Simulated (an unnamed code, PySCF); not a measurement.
Molecule: dilithium, Li2 (charge 0, singlet). SMILES: [Li][Li]
Geometry from a B3LYP-D3(BJ)/def2-TZVP (unnamed code) optimisation:
```xyz
2

Li     0.0000     0.0000    -1.3610
Li     0.0000     0.0000     1.3610
```

Property: vertical triplet-singlet gap (E(triplet) - E(singlet); each state is the SCF solution reached for its spin; for the singlet the Hartree-Fock reference is unstable and T1 is 0.018), in kcal/mol. Cores are frozen in MP2, double hybrids, RPA and coupled cluster. Open shells: UHF or UKS. Spin-orbit coupling is left out. No relativistic terms. CBS(X,Y): correlation extrapolated as X^-3; Hartree-Fock from the larger set.

```json
[
 {"level": "r2SCAN/def2-TZVPD", "program": "unnamed code", "vertical triplet-singlet gap (kcal/mol)": "20.8"},
 {"level": "M06-2X/def2-TZVPD", "program": "PySCF", "vertical triplet-singlet gap (kcal/mol)": "31.6"},
 {"level": "CAM-B3LYP/def2-TZVPD", "program": "unnamed code", "vertical triplet-singlet gap (kcal/mol)": "27.7"},
 {"level": "B2PLYP/def2-TZVPD", "program": "unnamed code", "vertical triplet-singlet gap (kcal/mol)": "26.2"},
 {"level": "MP2/def2-QZVPPD", "program": "unnamed code", "vertical triplet-singlet gap (kcal/mol)": "24.3"},
 {"level": "MP2/CBS(def2-TZVPPD,def2-QZVPPD)", "program": "unnamed code", "vertical triplet-singlet gap (kcal/mol)": "25.2"},
 {"level": "RI-MP2/def2-QZVPPD", "program": "unnamed code", "vertical triplet-singlet gap (kcal/mol)": "24.3"}
]
```

Task: Estimate the value at CCSD(T)/CBS(def2-TZVPPD,def2-QZVPPD) as computed with the unnamed code.

Result: 29.8 kcal/mol, so RI-MP2/def2-QZVPPD differs from it by -5.5 kcal/mol.
